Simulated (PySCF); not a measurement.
# Structure elucidation problem

The spectra below were simulated for a compound C4H4F2.

$^{1}$H NMR (400 MHz, computed): δ 2.36 (m, 4H).

$^{13}$C{$^{1}$H} NMR (computed): δ 124.4 (C, m), 27.1 (CH2, t, J = 15.8 Hz).

[PySCF 2.14.0 with density-fitted response routines: PBE0-D3(BJ)/def2-SVP structure; couplings computed with B3LYP/pcJ-1 (spin–dipole term only in couplings to heteroatoms); GIAO KT3/pcSseg-2 shieldings; gas phase; one conformer; no relativistic terms; averaged over atoms made equivalent by symmetry, fast rotation or ring inversion]

Scale: TMS for $^{1}$H (σ = 31.35 ppm) and $^{13}$C (σ = 181.31 ppm) (reference shieldings calculated alike).

Task: Which of these isomers gave the spectra?
A. FC1=C(F)CC1
B. FC1=CC[C@H]1F
C. FC1(F)C=CC1
D. FCC1=C(F)C1
E. C#CC(C)(F)F

Result: A. 

- The formula gives 2 degrees of unsaturation (1 ring in the answer).
- 2 carbon signals for 4 carbons: some carbons are equivalent by symmetry or fast rotation.
- Carbon types of the structure: 2 × C, 2 × CH2, which accounts for all hydrogens.
- δC 124.4: fully substituted alkene carbon; the olefinic region.
- δC 27.1: allylic sp3 CH2; a saturated carbon with 2 carbon neighbours and no heteroatom attached.
- δH 2.36: hydrogen on an allylic sp3 CH2; allylic position.

The others: FCC1=C(F)C1 would give 4 carbon signals, not 2; C#CC(C)(F)F would give 4 carbon signals, not 2; FC1(F)C=CC1 would give 4 carbon signals, not 2; FC1=CC[C@H]1F would give 4 carbon signals, not 2.

Common functionals overestimate the size of one-bond C–F couplings by tens of Hz; these are unscaled. Multiplet labels drop couplings under 1 Hz and merge nearly equal ones. Couplings among chemically equivalent protons are left out too, so labels in AA′BB′ or AA′XX′ sets are apparent multiplicities. Shifts are as computed, not scaled to solution data. Of 1309 compounds with measured shifts, 239 miss one by over three times the rms of a fit or turn the order of signals round; such compounds aren't used in these exercises.

Wall-clock times with 10 atoms in the input: B3LYP/pcJ-1 indirect spin-spin coupling, 53 s; KT3/pcSseg-2 NMR shielding (5 runs), 62 s to 2 min each. They ran on one thread of Arm Neoverse N1 or Intel Xeon at 2.5 GHz. This isn't a like-for-like benchmark. The hosts were shared with other jobs.
